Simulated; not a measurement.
Wurtzite ZnSe (metastable phase) was calculated with PBE-D4 (plane waves, PAW).

Settings: plane-wave cutoff 520 eV, 12×12×6 k mesh (along the axes of the cell as run), Fermi–Dirac smearing 0.01 eV, scalar-relativistic PAW data made under PBE.

The volume scan:

| V (Å³/atom) | E − E_lowest (meV/atom) | P (GPa) |
|---|---|---|
| 21.770 | 7.65 | 2.809 |
| 22.223 | 1.84 | 1.326 |
| 22.677 | 0.00 | -0.002 |
| 23.130 | 1.72 | -1.191 |
| 23.584 | 6.63 | -2.256 |

Q: What bulk modulus B0 and pressure derivative B′ does a third-order Birch–Murnaghan fit give?

A: V0 = 22.676 Å³/atom, B0 = 62.8 GPa, B′ = 4.5 (fit to the energies at full precision).

Shape and atoms are relaxed at each volume.

Note: the bulk modulus comes from volumes at which shape and atoms were relaxed.

Static lattice: no zero-point or thermal effects.
